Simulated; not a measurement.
The aim was a calculation of dihydrogen (H$_{2}$), singlet, at the geometry of the source list with MP2/def2-SVP.

Here is a job for the program.
Input:
```yaml
crystal:
  periodic: [false, false, false]
  atoms:
    - {symbol: H, position_ang: [0.00000000, 0.00000000, 0.36858300]}
    - {symbol: H, position_ang: [0.00000000, 0.00000000, -0.36858300]}
basis:
  gaussian:
  orbitals: def2-SVP
magnetization: {spin_polarized: false}
correlation: {method: mp2}
```

Output, abridged:

```
Error: YAML parse error: error: line 7 column 11: `gaussian:` is empty; name the basis at `orbitals`, or remove the key
 --> <input>:7:11
  |
5 |     - {symbol: H, position_ang: [0.00000000, 0.00000000, -0.36858300]}
6 | basis:
7 |   gaussian:
  |           ^ `gaussian:` is empty; name the basis at `orbitals`, or remove the key
8 |   orbitals: def2-SVP
9 | magnetization: {spin_polarized: false}
  |
```

**Question.** Why isn't this the intended calculation, and what should change?

**Answer.** The block under gaussian lost its indent. The program stops before any SCF cycle: `Error: YAML parse error: error: line 7 column 11: 'gaussian:' is empty; name the basis at 'orbitals', or remove the key`. Mend: indent orbitals under gaussian.
```diff
   gaussian:
-  orbitals: def2-SVP
+    orbitals: def2-SVP
 magnetization: {spin_polarized: false}
```
The mended run converges to -1.15510 Eh.
